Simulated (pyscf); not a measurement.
Thermochemistry of product channels of H₃C–Ga(CH₃)–Cl (SMILES [CH3][Ga]([CH3])[Cl]) + H• (SMILES [H]) on the doublet surface, in kcal/mol, from ωB97M-D3(BJ)/def2-TZVP energies (ideal gas, 1 atm, RRHO with modes under 100 cm⁻¹ raised to 100, one conformer, symmetry number 12 for CH₄ and 1 for all others, R ln 2 for chiral ones without a mode under 150 cm⁻¹). Structures and frequencies: ωB97X-D3(BJ)/def2-SVP in PySCF.

```json
[
 {"products": "[H₃C–Ga–CH₃]• (SMILES [CH3][Ga][CH3]) + HCl (SMILES Cl)", "ΔE": "+5.3", "ΔH(298 K)": "+7.5", "ΔG(600 K)": "+2.2", "ΔG(900 K)": "___"},
 {"products": "CH₄ (SMILES C) + [H₃C–Ga–Cl]• (SMILES [CH3][Ga][Cl])", "ΔE": "-34.4", "ΔH(298 K)": "-30.0", "ΔG(600 K)": "-33.6", "ΔG(900 K)": "-34.2"}
]
```

Q: Complete the blanks.

A: 
- [H₃C–Ga–CH₃]• (SMILES [CH3][Ga][CH3]) + HCl (SMILES Cl), ΔG(900 K): +0.2

These are energies of the channels, which say nothing of barriers. Elements up to Kr have no core potential and no relativistic terms here.
